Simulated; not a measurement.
HLi, charge +1, doublet, at the geometry of the source list (a state made from the parent by changing its charge; the spin is typed, not shown lowest); B97M-V/6-31G**.

Input for the program:
Input:
```yaml
crystal:
  periodic: [false, false, false]
  atoms:
    - {symbol: Li, position_ang: [0.38270000, 0.11610000, -0.55960000]}
    - {symbol: H, position_ang: [-0.38270000, -0.11610000, 0.55960000]}
basis:
  gaussian:
    orbitals: 6-31G__.json
hamiltonian:
  xc: {name: B97M-V}
total_charge: 1
magnetization: {spin_polarized: true, initial_magnetization: 1}
```
The basis file holds 6-31G** in the JSON format of the Basis Set Exchange.

Predict the main parts of the log of this run.


```
Functional definition: B97M-V
177 factors; their error is unknown
mean field evaluation 1: about -211.5225 eV, gradient 2.6e0 eV
mean field evaluation 2: about -211.5897 eV, gradient 3.4e-1 eV
mean field evaluation 4: about -211.5806 eV, gradient 3.5e-2 eV
mean field evaluation 8: about -211.5806 eV, gradient 1.3e-5 eV
mean field -211.58064326 eV, -7.7754452252 hartree, gradient 1.4e-5 eV, S^2 0.750011; 0 other end points of the search recorded, 0 dependent functions left out
reference -211.58078451 eV, -7.7754504160 hartree; 2, 1 occupied and 18, 19 virtual orbitals, 177 factors
Total energy: -211.58078451 eV, -7.7754504160 hartree
```
